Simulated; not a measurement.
Job for the program: R-wB97X-V/def2-TZVPPD on NH3 (SMILES N). Files ending in .json are basis or fitting sets from the Basis Set Exchange.

Input:
```yaml
crystal:
  periodic: [false, false, false]
  atoms:
    - {symbol: N, position_ang: [0.00620493, 0.16351925, 0.32505388]}
    - {symbol: H, position_ang: [-0.77720639, -0.46070694, 0.17008968]}
    - {symbol: H, position_ang: [-0.19302844, 1.03169110, -0.15879122]}
    - {symbol: H, position_ang: [0.82113218, -0.25261076, -0.11110566]}
basis:
  gaussian:
    orbitals: def2-TZVPPD.json
hamiltonian:
  xc: {name: wB97X-V}
scf: {lower_state_search: off}
```

The head of its log:

```
WARN dft: RAYON_NUM_THREADS=2 ignored (pool sized by the plan → 2); use --threads N
Functional definition: wB97X-V
these checks for a lower state are left out or cut short: stability, starts, cluster_reference, orbital_swaps, neighbouring_geometries, increment
integrals: 0.01 GiB planned
356 factors; their error is unknown
integrals: 0.05 GiB planned
117 factors; integrals over basis functions are off by at most 6.8e-6 eV
mean field: 0.21 GiB planned
mean field evaluation 1: about -1535.8195 eV, gradient 4.3e1 eV
mean field evaluation 2: about -1536.3352 eV, gradient 3.9e1 eV
```

Task: Give the final energy of this run.

Result: -56.5639 hartree.
